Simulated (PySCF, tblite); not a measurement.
# C2H4OS: metal-cation adducts, part 4 of 4

tblite 0.8.0 and PySCF 2.14.0. Atoms count from 0. The steps go on from the part before.

## (32) Single point (C2H4AlOS+): OPBE/def2-SVP

Geometry: PBE0-D3(BJ)/def2-SVP.

What the job is given:

```
{"job": {"kind": "sp", "xc": "OPBE", "basis": "def2-SVP", "grid": 2}, "charge": 1, "multiplicity": 1}
C     -0.728137    -0.472921    -0.019020
C      0.367730     0.492052     0.246475
O      0.126297     1.547944     0.881751
S      1.986962     0.240068    -0.252814
H     -1.578715     0.073703    -0.456150
H     -1.070629    -0.869393     0.952367
H     -0.441804    -1.305203    -0.670099
H      1.787969    -0.946523    -0.869067
Al    -0.176864     3.223322     1.716681
```

Output:

```text
coarse grid: 8992 points
cycle   1  E = -793.5630798102  dE =  6.889e-01  |g| = 6.937e-01  |ddm| = 3.043e+00
cycle   2  E = -792.9105649269  dE =  6.525e-01  |g| = 1.873e+00  |ddm| = 1.885e+00
cycle   3  E = -793.6378550272  dE = -7.273e-01  |g| = 2.804e-01  |ddm| = 1.655e+00
cycle   4  E = -793.6566438385  dE = -1.879e-02  |g| = 1.332e-01  |ddm| = 4.797e-01
cycle   5  E = -793.6607025315  dE = -4.059e-03  |g| = 6.147e-02  |ddm| = 1.908e-01
cycle   6  E = -793.6617305269  dE = -1.028e-03  |g| = 1.102e-02  |ddm| = 7.208e-02
cycle   7  E = -793.6617714038  dE = -4.088e-05  |g| = 2.660e-03  |ddm| = 2.014e-02
cycle   8  E = -793.6617733440  dE = -1.940e-06  |g| = 5.358e-04  |ddm| = 4.270e-03
final grid: 78752 points
cycle   9  E = -793.7843477701  dE =  4.320e-05  |g| = 2.586e-02  |ddm| = 5.048e-02
cycle  10  E = -793.7837771115  dE =  5.707e-04  |g| = 5.837e-02  |ddm| = 6.655e-02
cycle  11  E = -793.7844828304  dE = -7.057e-04  |g| = 5.349e-03  |ddm| = 4.682e-02
cycle  12  E = -793.7844902151  dE = -7.385e-06  |g| = 1.861e-03  |ddm| = 8.566e-03
cycle  13  E = -793.7844912730  dE = -1.058e-06  |g| = 2.905e-04  |ddm| = 2.262e-03
cycle  14  E = -793.7844912972  dE = -2.421e-08  |g| = 6.111e-05  |ddm| = 4.454e-04
cycle  15  E = -793.7844912983  dE = -1.137e-09  |g| = 1.721e-05  |ddm| = 9.637e-05
converged SCF energy = -793.7844912983
```

It took 4.4 s on 1 thread of Arm Neoverse V2, shared host.

## (33) Single point (C₂H₄AlOS+): OPBE/def2-SVP

Geometry: PBE0-D3(BJ)/def2-SVP.

What the job is given:

```
{"job": {"kind": "sp", "xc": "OPBE", "basis": "def2-SVP", "grid": 2}, "charge": 1, "multiplicity": 1}
C     -0.655799    -0.145609    -0.176638
C      0.646178     0.516529     0.054372
O      0.818187     1.737082    -0.175716
S      2.005340    -0.310234     0.721752
H     -1.368549     0.577731    -0.590214
H     -1.036320    -0.543365     0.778519
H     -0.543340    -1.002102    -0.860878
H      1.601872    -1.591209     0.568249
Al     2.375577     2.898851    -0.498583
```

Output:

```text
coarse grid: 8992 points
cycle   1  E = -793.5547332078  dE =  6.828e-01  |g| = 6.994e-01  |ddm| = 3.055e+00
cycle   2  E = -792.8323208968  dE =  7.224e-01  |g| = 1.951e+00  |ddm| = 2.222e+00
cycle   3  E = -793.6328988759  dE = -8.006e-01  |g| = 2.832e-01  |ddm| = 1.933e+00
cycle   4  E = -793.6520786880  dE = -1.918e-02  |g| = 1.290e-01  |ddm| = 4.911e-01
cycle   5  E = -793.6557663902  dE = -3.688e-03  |g| = 6.126e-02  |ddm| = 1.877e-01
cycle   6  E = -793.6567943624  dE = -1.028e-03  |g| = 1.163e-02  |ddm| = 7.386e-02
cycle   7  E = -793.6568380239  dE = -4.366e-05  |g| = 2.507e-03  |ddm| = 1.986e-02
cycle   8  E = -793.6568396973  dE = -1.673e-06  |g| = 5.678e-04  |ddm| = 4.301e-03
final grid: 78752 points
cycle   9  E = -793.7794680878  dE =  5.793e-05  |g| = 2.735e-02  |ddm| = 5.093e-02
cycle  10  E = -793.7787456688  dE =  7.224e-04  |g| = 6.541e-02  |ddm| = 7.580e-02
cycle  11  E = -793.7796084716  dE = -8.628e-04  |g| = 7.153e-03  |ddm| = 5.659e-02
cycle  12  E = -793.7796226480  dE = -1.418e-05  |g| = 2.036e-03  |ddm| = 1.119e-02
cycle  13  E = -793.7796239029  dE = -1.255e-06  |g| = 2.877e-04  |ddm| = 2.453e-03
cycle  14  E = -793.7796239284  dE = -2.550e-08  |g| = 6.631e-05  |ddm| = 5.008e-04
cycle  15  E = -793.7796239297  dE = -1.350e-09  |g| = 1.486e-05  |ddm| = 9.809e-05
converged SCF energy = -793.7796239297
```

Wall time 4.3 s (1 thread of Arm Neoverse V2, shared host).

## (34) Single point (C2H4NaOS+): OPBE/def2-SVP

Geometry: PBE0-D3(BJ)/def2-SVP.

What the job is given:

```
{"job": {"kind": "sp", "xc": "OPBE", "basis": "def2-SVP", "grid": 2}, "charge": 1, "multiplicity": 1}
C     -0.706233    -0.490314    -0.060340
C      0.303280     0.544842     0.317845
O     -0.011606     1.676186     0.672400
S      2.008268     0.153782     0.261712
H     -1.715074    -0.069889     0.032261
H     -0.611840    -1.371490     0.592811
H     -0.539574    -0.826785    -1.095187
H      1.885285    -1.124633    -0.158225
Na    -0.243127     3.686995     1.308846
```

Output:

```text
coarse grid: 8992 points
cycle   1  E = -713.5179739105  dE =  5.971e-01  |g| = 7.884e-01  |ddm| = 2.987e+00
cycle   2  E = -712.4636261619  dE =  1.054e+00  |g| = 2.291e+00  |ddm| = 3.176e+00
cycle   3  E = -713.6264517888  dE = -1.163e+00  |g| = 2.440e-01  |ddm| = 2.866e+00
cycle   4  E = -713.6385742177  dE = -1.212e-02  |g| = 1.474e-01  |ddm| = 4.853e-01
cycle   5  E = -713.6438117961  dE = -5.238e-03  |g| = 5.424e-02  |ddm| = 1.950e-01
cycle   6  E = -713.6445655619  dE = -7.538e-04  |g| = 1.377e-02  |ddm| = 6.731e-02
cycle   7  E = -713.6446268510  dE = -6.129e-05  |g| = 3.033e-03  |ddm| = 2.148e-02
cycle   8  E = -713.6446291568  dE = -2.306e-06  |g| = 5.339e-04  |ddm| = 4.497e-03
final grid: 78176 points
cycle   9  E = -713.7423421525  dE =  5.823e-05  |g| = 2.821e-02  |ddm| = 5.236e-02
cycle  10  E = -713.7415196395  dE =  8.225e-04  |g| = 6.949e-02  |ddm| = 8.049e-02
cycle  11  E = -713.7424883377  dE = -9.687e-04  |g| = 7.426e-03  |ddm| = 6.138e-02
cycle  12  E = -713.7425035297  dE = -1.519e-05  |g| = 1.967e-03  |ddm| = 1.151e-02
cycle  13  E = -713.7425046756  dE = -1.146e-06  |g| = 3.053e-04  |ddm| = 2.445e-03
cycle  14  E = -713.7425047023  dE = -2.670e-08  |g| = 7.977e-05  |ddm| = 5.116e-04
cycle  15  E = -713.7425047041  dE = -1.775e-09  |g| = 1.424e-05  |ddm| = 9.095e-05
converged SCF energy = -713.7425047041
```

Run time: 4.4 s. Hardware: 1 thread of Arm Neoverse V2, shared host.

## (35) Metal-cation adducts: OPBE/def2-SVP

This step combines the energies above: geometries from PBE0-D3(BJ)/def2-SVP, zero-point and thermal terms from GFN2-xTB.

What the job is given:

```
{"job": {"kind": "mc", "partners": ["Ag+", "Al+", "Na+"], "geom": {"xc": "PBE0", "basis": "def2-SVP", "d3": "d3bj", "grid": 1}, "level": {"xc": "OPBE", "basis": "def2-SVP"}}, "charge": 0, "multiplicity": 1}
C     -0.735089    -0.413809     0.014058
C      0.118171     0.817481    -0.147644
O     -0.309092     1.909865    -0.386047
S      1.896530     0.593507     0.036051
H     -1.787375    -0.127479    -0.109140
H     -0.583589    -0.859504     1.008434
H     -0.464079    -1.168019    -0.739883
H      1.881180    -0.734602     0.277398
```

Output (the driver's rows laid out field by field):

```text
metal-cation adducts, OPBE/def2-SVP // PBE0-D3(BJ)/def2-SVP

row 1
  formula                 C2H4AgOS
  charge                  1
  multiplicity            1
  smiles                  CC(=O)S.[Ag+]
  kept                    yes
  pieces                  1
  point_group             C1
  partner                 Ag+
  start_atom              1
  bound_to                2 O 2.178
  nearest                 2 O 2.178
  parent_bonds_kept       yes
  electronic              148.87
  enthalpy                148.71
  free_energy             118.02

row 2
  formula                 C2H4AgOS
  charge                  1
  multiplicity            1
  smiles                  CC(=O)S.[Ag+]
  kept                    yes
  pieces                  1
  point_group             C1
  partner                 Ag+
  start_atom              3
  bound_to                3 S 2.538
  nearest                 3 S 2.538
  parent_bonds_kept       yes
  electronic              145.81
  enthalpy                147.33
  free_energy             117.15

row 3
  formula                 C2H4AlOS
  charge                  1
  multiplicity            1
  smiles                  CC(=O)S.[Al+]
  kept                    yes
  pieces                  1
  point_group             C1
  partner                 Al+
  start_atom              1
  bound_to                2 O 1.896
  nearest                 2 O 1.896
  parent_bonds_kept       yes
  faults                  imaginary_mode
  electronic              175.22
  enthalpy                175.06
  free_energy             142.9
  partner_charge          0.649

row 4
  formula                 C2H4AlOS
  charge                  1
  multiplicity            1
  smiles                  CC(=O)S.[Al+]
  kept                    yes
  pieces                  1
  point_group             C1
  partner                 Al+
  start_atom              3
  bound_to                2 O 1.97
  nearest                 2 O 1.97
  parent_bonds_kept       yes
  faults                  geometry_not_converged thermal_terms_from_another_structure
  electronic              162.44
  enthalpy                164.52
  free_energy             137.77
  partner_charge          0.671

row 5
  formula                 C2H4NaOS
  charge                  1
  multiplicity            1
  smiles                  CC(=O)S.[Na+]
  kept                    yes
  pieces                  1
  point_group             Cs
  partner                 Na+
  start_atom              1
  bound_to                2 O 2.122
  nearest                 2 O 2.122
  parent_bonds_kept       yes
  electronic              127.31
  enthalpy                126.5
  free_energy             96.71
  partner_charge          0.935
```

Wall time 29 s (1 thread of Arm Neoverse V2, shared host).

Some single points behind these values are not shown above.

Energy given off on binding (kJ/mol, gas phase, 298 K for the thermal columns):

```csv
partner,nearest atom,electronic,enthalpy,free energy
Ag+ at O2,"O2, 2.18 Å",148.9,148.7,118.0
Ag+ at S3,"S3, 2.54 Å",145.8,147.3,117.2
Al+ at O2,"O2, 1.90 Å",175.2,175.1,142.9
Al+ at O2,"O2, 1.97 Å",162.4,164.5,137.8
Na+,"O2, 2.12 Å",127.3,126.5,96.7
```

The driver flags rows whose values are rough: an imaginary mode (Al+); thermal terms taken from another structure (Al+); a geometry that did not converge (Al+).

## (36) Summary of results

The summary covers parts 1 to 4.

```
                                                 quantity                  value
                strongest single infrared mode (GFN2-xTB)  1792 cm⁻¹, 464 km/mol
                             zero-point energy (GFN2-xTB)          34.0 kcal/mol
                                              point group                     Cs
                     rotational constants (main isotopes)   9.98, 4.89, 3.35 GHz
binding enthalpy (−ΔH), Ag+ at O2 (PBE0-D3(BJ)/def2-TZVP)           170.3 kJ/mol
binding enthalpy (−ΔH), Ag+ at S3 (PBE0-D3(BJ)/def2-TZVP)           172.0 kJ/mol
binding enthalpy (−ΔH), Al+ at O2 (PBE0-D3(BJ)/def2-TZVP)           192.2 kJ/mol
binding enthalpy (−ΔH), Al+ at O2 (PBE0-D3(BJ)/def2-TZVP)           182.8 kJ/mol
      binding enthalpy (−ΔH), Na+ (PBE0-D3(BJ)/def2-TZVP)           135.3 kJ/mol
        binding enthalpy (−ΔH), Ag+ at O2 (OPBE/def2-SVP)           148.7 kJ/mol
        binding enthalpy (−ΔH), Ag+ at S3 (OPBE/def2-SVP)           147.3 kJ/mol
```

All 18 modes are real, so the xTB geometry is a minimum. The strongest single mode, at 1792 cm⁻¹, moves mainly C1 and O2. Unscaled tight-binding wavenumbers are off by several per cent, some by more. Its intensities can rank the bands wrongly. Relaxing lowered the energy by 0.022 eV in 3 steps; the close pair that moved most is S3–H7, from 1.334 to 1.350 Å (PBE0/def2-SVP). Steps that list no spin-orbit terms leave them out, which matters at and beside the heavy atoms. At PBE0-D3(BJ)/def2-TZVP the binding enthalpy (−ΔH) runs from 135.3 kJ/mol (Na+) to 192.2 kJ/mol (Al+ at O2). The driver flags rows whose values are rough: an imaginary mode (Al+); thermal terms taken from another structure (Al+); a geometry that did not converge (Al+). At OPBE/def2-SVP the binding enthalpy (−ΔH) runs from 126.5 kJ/mol (Na+) to 175.1 kJ/mol (Al+ at O2).
